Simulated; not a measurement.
Consider the substitution at a C–N bond: `NCC1CC1` + H–F → `FCC1CC1` + NH₃.

Computed with an electronic-structure code on PBE0-D4/def2-TZVP structures; ΔE is electronic, products minus reactants. CCSD(T)/CBS adds triple-zeta CCSD(T) − MP2 to the extrapolated MP2 energy (def2 sets, frozen cores). This one scheme is used for every species. Functionals use def2-TZVPP. B3LYP here is the variant with VWN-RPA as its local correlation; programs differ in this. One conformer a species, not always the lowest.

`NCC1CC1`:

```xyz
14

N     0.638    1.788    1.067
C     0.926    0.446    0.590
C     0.081   -0.038   -0.560
C    -1.281   -0.598   -0.285
C    -0.173   -1.502   -0.737
H    -0.348    1.869    1.291
H     0.822    2.466    0.338
H     1.985    0.406    0.315
H     0.805   -0.249    1.430
H     0.181    0.544   -1.473
H    -1.595   -0.668    0.751
H    -2.083   -0.383   -0.980
H    -0.216   -1.904   -1.742
H     0.257   -2.176   -0.005
```

H–F:

Z-matrix (Å, degrees):
```
F
H 1 0.920
```

`FCC1CC1`:

```xyz
12

F     1.784   -0.221    1.625
C     0.590    0.380    1.254
C    -0.143   -0.458    0.266
C     0.245   -0.397   -1.178
C    -1.036    0.228   -0.725
H     0.006    0.528    2.168
H     0.831    1.358    0.825
H    -0.480   -1.418    0.643
H     1.064    0.259   -1.446
H     0.195   -1.311   -1.755
H    -1.089    1.310   -0.692
H    -1.968   -0.256   -0.986
```

NH₃:

Cartesian coordinates in Å:
```
N 0.133 0.159 0.190
H -0.403 0.720 -0.460
H 0.782 -0.392 -0.357
H -0.512 -0.488 0.627
```

```tsv
level	ΔE (kcal/mol)	difference from CCSD(T)/CBS
PBE-D4	0.2	-1.7
r2SCAN-D4	-0.9	-2.8
PBE0-D4	0.9	-1.0
B3LYP-D4	-0.8	-2.7
ωB97X-V	-0.6	-2.5
ωB97M-V	-0.3	-2.2
B2PLYP	-0.6	-2.5
PBE	-0.7	-2.6
r2SCAN	-1.2	-3.1
PBE0	0.1	-1.8
B3LYP	-2.2	-4.1
HF/def2-TZVPP	-2.8	-4.7
MP2/def2-TZVPP	3.1	1.2
SCS-MP2/def2-TZVPP	1.5	-0.4
CCSD/def2-TZVPP	1.0	-0.9
CCSD(T)/def2-TZVPP	1.4	-0.5
HF/def2-QZVPP	-2.8	-4.7
MP2/def2-QZVPP	3.4	1.5
SCS-MP2/def2-QZVPP	1.8	-0.1
HF/CBS(def2)	-2.8	-4.7
MP2/CBS(def2)	3.6	1.7
CCSD/CBS(def2)	1.5	-0.4
CCSD(T)/CBS	1.9	0
```

Largest T1 diagnostic among the species: 0.009.

In def2-TZVPP, CCSD(T) changes the Hartree–Fock value by +4.2 kcal/mol (the triples alone add +0.4 kcal/mol) and MP2 changes it by +5.9 kcal/mol. The D4 term adds +1.4 kcal/mol with B3LYP and +0.8 kcal/mol with PBE0; it sums over pairs of atoms, weighted by their polarisabilities, and B3LYP, whose exchange is more repulsive, gets the larger term. From PBE to PBE0 (25 % exact exchange), in def2-TZVPP and without D4, ΔE moves by +0.8 kcal/mol.

CCSD(T)/CBS has its own doubt, a few kJ/mol and more with outer-core shells, so smaller differences from it don't rank the levels.

Wall times of runs on species here (2 to 14 atoms): B97M-V/def2-TZVPP single point (3 runs), 0.45 to 8.5 s each; PBE-D4/def2-TZVPP single point (4 runs), 0.2 to 3 s each; r2SCAN-D4/def2-TZVPP single point (4 runs), 0.5 to 5.5 s each; wB97M-V/def2-TZVPP single point (4 runs), 0.55 to 13 s each; PBE0-D4/def2-TZVP relaxation (4 runs), 0.76 to 25 s each; CCSD(T)/def2-TZVPP single point (4 runs), 0.25 s to 4.1 min each. They ran on 2 to 4 threads of AMD EPYC 7R13 or Arm Neoverse V1 (where recorded). Some hosts were shared with other jobs. The program was a development build.
